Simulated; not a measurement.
# Hf₂Ru: from a trial structure to a relaxed crystal

Theory: DFT PBE, scalar-relativistic, plane waves, PAW. Cutoff 420 eV, Γ-centred k mesh, Gaussian smearing, no spin polarisation in the final step.

Hf₂Ru was placed on the tetragonal zirconia structure type (P4_2/nmc, No. 137), with Ru in place of Zr, Hf in place of O, at a guessed volume.

```
CELL_PARAMETERS angstrom
4.25999 0.00000 0.00000
0.00000 4.25999 0.00000
0.00000 0.00000 6.13274
ATOMIC_POSITIONS crystal
Hf 0.00000 0.50000 0.20300
Hf 0.00000 0.50000 0.70300
Hf 0.50000 0.00000 0.29700
Hf 0.50000 0.00000 0.79700
Ru 0.00000 0.00000 0.00000
Ru 0.50000 0.50000 0.50000
```

Steps on the 4×4×4 mesh (6 atoms). 6 of 6 steps are shown, and the free energy counts from the last. Trial steps that were taken back and renewals of the plane-wave basis can be among the rows.

```tsv
step	ΔF (meV/atom)	V (Å³/atom)	P (GPa)	largest force component (eV/Å)
1	378.3	18.55	31.10	1.364
2	67.2	21.33	3.85	0.747
3	26.9	21.75	0.13	0.447
4	1.6	21.55	0.76	0.012
5	1.4	21.66	0.03	0.000
6	0.0	21.66	0.05	0.000
```

The cell was then made exact in the group found at 0.06 Å. A final relaxation ran on a 12×12×12 mesh. The relaxed crystal, Fm-3m (No. 225):

```
Hf Ru
1.0
     0.00000    3.18952    3.18952
     3.18952    0.00000    3.18952
     3.18952    3.18952    0.00000
Hf Ru
2 1
Direct
  0.75000 0.75000 0.75000
  0.25000 0.25000 0.25000
  0.00000 0.00000 0.00000
```

- Volume per atom: 21.63 Å³
- Density: 11.72 g/cm³
- Energy over the elements: -0.24 eV/atom
- Gap on the 12×12×12 mesh: 0 eV (a metal)

Energies over the elements count from the elements' standard structures at the same level, with no empirical corrections.

The final run used a 12×12×12 mesh on its 3-atom cell and 0.10 eV smearing. The k mesh leaves about 4 meV/atom of noise in metals. Spin–orbit coupling is left out.

Symmetry constrained the relaxation, so the result can be a saddle point.

Cost: 3 runs of about 2.5 core-minutes in all, on Arm Neoverse V1 (shared hosts).